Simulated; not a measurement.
Rock-salt NaBr, treated with PBE-D4 (plane waves, PAW).

Input file:

Input:
```yaml
crystal:
  lattice:
    - [0.0, 2.9773781443, 2.9773781443]
    - [2.9773781443, 0.0, 2.9773781443]
    - [2.9773781443, 2.9773781443, 0.0]
  atoms:
    - { symbol: Na, position: [0.0, 0.0, 0.0] }
    - { symbol: Br, position: [0.5, 0.5, 0.5] }
basis:
  ecutwfc: 520
  ecutrho_ratio: 4
  xc_grid: 2
kpoints:
  mp_grid: { grid: [10, 10, 10] }
  band_path:
    path:
      - [0.0, 0.0, 0.0]
      - [0.05, 0.0, 0.05]
      - [0.1, 0.0, 0.1]
      - [0.15, 0.0, 0.15]
      - [0.2, 0.0, 0.2]
      - [0.25, 0.0, 0.25]
      - [0.3, 0.0, 0.3]
      - [0.35, 0.0, 0.35]
      - [0.4, 0.0, 0.4]
      - [0.45, 0.0, 0.45]
      - [0.5, 0.0, 0.5]
      - [0.541667, 0.083333, 0.541667]
      - [0.583333, 0.166667, 0.583333]
      - [0.625, 0.25, 0.625]
      - [0.375, 0.375, 0.75]
      - [0.340909, 0.340909, 0.681818]
      - [0.306818, 0.306818, 0.613636]
      - [0.272727, 0.272727, 0.545455]
      - [0.238636, 0.238636, 0.477273]
      - [0.204545, 0.204545, 0.409091]
      - [0.170455, 0.170455, 0.340909]
      - [0.136364, 0.136364, 0.272727]
      - [0.102273, 0.102273, 0.204545]
      - [0.068182, 0.068182, 0.136364]
      - [0.034091, 0.034091, 0.068182]
      - [0.055556, 0.055556, 0.055556]
      - [0.111111, 0.111111, 0.111111]
      - [0.166667, 0.166667, 0.166667]
      - [0.222222, 0.222222, 0.222222]
      - [0.277778, 0.277778, 0.277778]
      - [0.333333, 0.333333, 0.333333]
      - [0.388889, 0.388889, 0.388889]
      - [0.444444, 0.444444, 0.444444]
      - [0.5, 0.5, 0.5]
      - [0.5, 0.464286, 0.535714]
      - [0.5, 0.428571, 0.571429]
      - [0.5, 0.392857, 0.607143]
      - [0.5, 0.357143, 0.642857]
      - [0.5, 0.321429, 0.678571]
      - [0.5, 0.285714, 0.714286]
      - [0.5, 0.25, 0.75]
      - [0.5, 0.1875, 0.6875]
      - [0.5, 0.125, 0.625]
      - [0.5, 0.0625, 0.5625]
    npoints: 1
hamiltonian:
  xc: pbe
  dispersion: d4
  pseudopotentials: { kind: paw }
scf:
  occupations: { method: fermi_dirac, width: 0.01 }
  convergence: { dr2_threshold: 0.0000000002 }
output:
  forces: true
  stress: true
  eigenvalues: true
  write_bands: true
```

Output (set-up and result lines):

```
Crystal: 2 atoms, lattice volume = 52.788 Å³
Basis set: ecut = 520 eV, 1411 PW (Γ), exchange–correlation on 64×64×64 points (8 copies of the dense FFT grid, shifted against one another)
Bands: 12, of which v1, the nominal top of the filled ones, is band 8 counted from 1 (7 counted from 0)
Symmetry: 48 space group operations
Space group: Fm-3m (ITA 225), of the structure as read, at distance tolerance 3.8e-5 Å
k-points: 47 of 1000
Functional: x = pbe(κ = 0.804, μ = 0.2195149727645171), c = pbe(β = 0.06672455060314922)
SCF iter   1: F=—  HF=-4273.002633 eV  |F-HF|=—  |Δ(HF+E_count)|=         —  Δρ=7.71e-4  dr2=5.35e-4
SCF iter   2: F=—  HF=-4273.002992 eV  |F-HF|=—  |Δ(HF+E_count)|=   3.59e-4  Δρ=9.39e-4  dr2=8.53e-4
  ...
SCF iter   9: F=—  HF=-4273.002680 eV  |F-HF|=—  |Δ(HF+E_count)|=   1.63e-8  Δρ=2.15e-6  dr2=4.62e-9
SCF iter  10: F=-4273.002680 eV  HF=-4273.002680 eV  |F-HF|=9.09e-13  |Δ(HF+E_count)|=   1.56e-9  Δρ=1.49e-8  dr2=5.41e-14
SCF 1 converged in 10 iterations: F = -4273.002680 eV  dr2 = 5.41e-14
SCF converged after 10 iterations
Free energy (F): -4273.002680 eV
Internal energy: -4273.002680 eV  (E = F + TS)
E sigma→0 (E₀):  -4273.002680 eV
Fermi energy:    3.606833 eV
--- Forces (eV/Å), atoms counted from 1 ---
  atom   1  Na    -0.00000000    -0.00000000    -0.00000000
  atom   2  Br     0.00000000     0.00000000     0.00000000
--- Stress (GPa, compression-positive) ---
       -0.000104      -0.000000      -0.000000
        0.000000      -0.000104      -0.000000
       -0.000000       0.000000      -0.000104
  P = ⅓ Tr σ = -0.0001 GPa (-0.001 kbar)
```

The result took about 5 core-seconds (a rough figure).
